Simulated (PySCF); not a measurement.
**How long do these jobs take?**

Single jobs in PySCF with density fitting, those on clusters of several parts including the runs of the parts alone, on shared hosts, each launched as `OMP_NUM_THREADS=1 python cluster_run.py task.json out`; times are rough.

| system (of a reaction: its main species) | parts or species | job | basis functions | threads × CPU | wall time | peak memory (GiB) |
| --- | --- | --- | --- | --- | --- | --- |
| hydrogen cyanide and hydrogen sulfide | 2 | core levels, SCAN, 3 core holes | 103 | 1 × AMD EPYC 9R45 | 14 s | 0.48 |
| C3H12O4SiTi | 1 | NMR shieldings, PBE0/pcSseg-1, charges and field gradients | 248 | 1 × AMD EPYC 9R14 | 51 s | 1.4 |
| chlorobenzene and hexafluorophosphate | 2 | interaction energy with counterpoise and decomposition, PBE-D3(BJ)/def2-SVP | 229 | 1 × AMD EPYC 9R14 | 52 s | 0.72 |
| gallane and fluoride | 2 | core levels, SCAN, 1 core hole | 87 | 1 × AMD EPYC 9R14 | 1.2 s | 0.43 |
| hydrogen cyanide and hydrogen sulfide | 2 | CCSD(T) and MP2 interaction energies, CCSD(T) in aug-cc-pVDZ, MP2 up to aug-cc-pVQZ | 382 | 1 × AMD EPYC 9R45 | 31 s | 0.8 |

```tsv
system (of a reaction: its main species)	parts or species	job	basis functions	threads × CPU
Zn2+ and 2 × ammonia	3	spin-spin couplings, B3LYP/pcJ-1, pcSseg-1 on Zn	159	1 × AMD EPYC 9R14
water and 2 × ammonia	3	NMR shieldings, PBE0/pcSseg-2, charges and field gradients	220	1 × AMD EPYC 9R45
Zn2+ and methanol	2	spin-spin couplings, B3LYP/pcJ-1, pcSseg-1 on Zn	139	1 × AMD EPYC 9R45
```

Estimate wall time and peak memory of the jobs in the second table.

Zn2+ and 2 × ammonia, spin-spin couplings: 12 s, 0.75 GiB; water and 2 × ammonia, NMR shieldings: 10 s, 0.77 GiB; Zn2+ and methanol, spin-spin couplings: 7.2 s, 0.81 GiB.
